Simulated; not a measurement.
**LiO (SMILES [Li][O]) at 6 levels**

Aim: a comparison of 6 runs (UHF/STO-3G, U-wB97M-V/STO-3G, UB2PLYP/STO-3G, UBHLYP/STO-3G, UMP2/STO-3G, UCCSDT/STO-3G) of LiO. 

Program for the calculation: unnamed code.

43 further runs of the same task are left out: 6 that didn't finish, 37 set aside as unsound or not needed.

## Step 1: The system as given

LiO: 2 atoms, total charge 0, spin state doublet. As SMILES, `[Li][O]`. The O2–Li1 distance was set to 2.521 Å, away from the relaxed value.

Bond lengths: Li1–O2 2.521 Å.

## Step 2: A single-point energy at UHF/STO-3G (run 1)

molecule.yaml reads:

```yaml
crystal:
  periodic: [false, false, false]
  atoms:
    - {symbol: Li, position_ang: [-0.000000, -0.000000, -0.897760]}
    - {symbol: O, position_ang: [0.000000, 0.000000, 1.623240]}
basis:
  gaussian:
    orbitals: STO-3G
accuracy: high
hamiltonian:
  xc: hf
magnetization:
  spin_polarized: true
  initial_magnetization: 1
```

Command:

```console
$ dft run molecule.yaml --threads 1 --pin off --max-ram 3480MiB --events-out events.jsonl --progress --plain --runs-dir runs
```

The program printed:

```text
Warning: RAYON_NUM_THREADS=1 ignored (pool sized by the plan → 1); use --threads N
Functional definition: HF
  name "HF"
  exchange = exact_x
  correlation = 0
148 factors; integrals over basis functions are off by at most 4.4e-7 eV
mean field evaluation 1: about -2202.9288 eV, gradient 1.1e1 eV
mean field evaluation 2: about -2202.9383 eV, gradient 1.1e1 eV
mean field evaluation 4: about -2205.8206 eV, gradient 4.0e0 eV
mean field evaluation 8: about -2207.5873 eV, gradient 2.4e-1 eV
mean field evaluation 16: about -2207.5840 eV, gradient 7.7e-9 eV
mean field evaluation 32: about -2207.8647 eV, gradient 9.9e-9 eV
mean field evaluation 64: about -2207.5372 eV, gradient 8.0e-1 eV
mean field evaluation 96: about -2203.5819 eV, gradient 1.5e1 eV
mean field -2207.86473648 eV, -81.1375325212 hartree, gradient 2.9e-8 eV, S^2 1.754229; 3 other end points of the search recorded, 0 dependent functions left out
reference -2207.86473648 eV, -81.1375325212 hartree; 6, 5 occupied and 4, 5 virtual orbitals, 148 factors
Total energy: -2207.86473648 eV, -81.1375325212 hartree
```

Run time: 0.1 s. Hardware: 1 thread of Arm Neoverse V2, shared host.

## Step 3: The energy at U-wB97M-V/STO-3G (run 2)

in.yaml reads:

```yaml
crystal:
  periodic: [false, false, false]
  atoms:
    - {symbol: Li, position_ang: [-0.000000, -0.000000, -0.897760]}
    - {symbol: O, position_ang: [0.000000, 0.000000, 1.623240]}
basis:
  gaussian:
    orbitals: STO-3G
accuracy: high
magnetization:
  spin_polarized: true
  initial_magnetization: 1
hamiltonian:
  xc: {name: wB97M-V}
```

Command:

```console
$ dft run in.yaml --threads 1 --pin off --max-ram 3480MiB --events-out events.jsonl --progress --plain --runs-dir runs
```

The program printed, shortened:

```text
Warning: RAYON_NUM_THREADS=1 ignored (pool sized by the plan → 1); use --threads N
Functional definition: wB97M-V
  name "wB97M-V"
[...]
  gx(w, u) = 1 - cx + cx01*u + cx10*w
  gss(w, u) = css00 + css04*u^4 + css10*w + css20*w^2 + css43*w^4*u^3
  gos(w, u) = cos00 + cos10*w + (cos20 + cos21*u)*w^2 + (cos60 + cos61*u)*w^6
[...]
      + integral(e_c_pw_mod_opposite_spin*gos(b97_w_opposite, b97_u_opposite)) + vv10(b, c)
148 factors; integrals over basis functions are off by at most 4.4e-7 eV
107 factors; integrals over basis functions are off by at most 7.1e-10 eV
[...]
mean field -2215.90545539 eV, -81.4330234911 hartree, gradient 1.3e-8 eV, S^2 1.381833; 10 other end points of the search recorded, 0 dependent functions left out
reference -2215.90545824 eV, -81.4330235956 hartree; 6, 5 occupied and 4, 5 virtual orbitals, 148 factors
Total energy: -2215.90545824 eV, -81.4330235956 hartree
```

Wall time 47 s (1 thread of Arm Neoverse V2, shared host); peak memory 0.34 GiB.

Runs 3 to 5 aren't shown in full; the table further down has their settings and results.

## Step 4: A single-point energy at UCCSDT/STO-3G (run 6)

molecule.yaml reads:

```yaml
basis:
  gaussian: {orbitals: STO-3G}
crystal:
  periodic: [false, false, false]
  atoms:
    - {symbol: Li, position_ang: [-0.000000, -0.000000, -0.897760]}
    - {symbol: O, position_ang: [0.000000, 0.000000, 1.623240]}
magnetization: {spin_polarized: true, initial_magnetization: 1}
correlation: {method: ccsdt, frozen_orbitals: {Li: 0, O: 1}}
accuracy: high
scf: {omitted_lower_state_checks: [cluster_reference, increment]}
```

Command:

```console
$ dft run molecule.yaml --threads 1 --pin off --max-ram 3480MiB --events-out events.jsonl --progress --plain --runs-dir runs
```

The program printed:

```text
Warning: RAYON_NUM_THREADS=1 ignored (pool sized by the plan → 1); use --threads N
[... 16 lines left out ...]
1 core orbitals not correlated: weight in the atoms' cores, before any rotation towards them, 1.000 or more for the frozen orbitals, at most 0.000 for the correlated occupied ones
[... 89 lines left out ...]
Total energy: -2207.93389392 eV, -81.1400740103 hartree
Checks for a lower state left out: cluster_reference, increment
```

It took 0.76 s on 1 thread of Arm Neoverse V2, shared host.

## Step 5: All runs side by side

```tsv
run	level	frozen core orbitals	energy (Eh)	⟨S²⟩	wall time
1	UHF/STO-3G	–	-81.137533	1.754	0.1 s
2	U-wB97M-V/STO-3G	–	-81.433024	1.382	47 s
3	UB2PLYP/STO-3G	1	-81.342943	1.753	4.8 s
4	UBHLYP/STO-3G	–	-81.426425	1.636	3.3 s
5	UMP2/STO-3G	1	-81.139810	1.754	0.12 s
6	UCCSDT/STO-3G	1	-81.140074	1.754	0.76 s
```

## Step 6: Outcome

| quantity | value |
| --- | --- |
| run 6: total energy | -81.14007 Eh |
| run 6: correlation energy (1 core orbital frozen) | -2.5 mEh |
| run 6: ⟨S²⟩ of the reference determinant | 1.754 |
| run 6: T1 diagnostic | 0.006 |

**Reading.** Below the UHF energy at the same shape and in the same basis (STO-3G): UMP2 -2.3 mEh; UCCSDT -2.5 mEh. Totals of different functionals can't be ranked against each other. In runs 1, 2, 3, 4, 5, 6 the basis is minimal, so the values are rough. Spin contamination of the reference: run 1 ⟨S²⟩ = 1.75, run 5 ⟨S²⟩ = 1.75, run 6 ⟨S²⟩ = 1.75, run 3 ⟨S²⟩ = 1.75, run 4 ⟨S²⟩ = 1.64, run 2 ⟨S²⟩ = 1.38. Where it is this large, the reference is a mixture of spin states, and values that rest on it are in doubt. All runs together took 56 s, the longest 47 s.
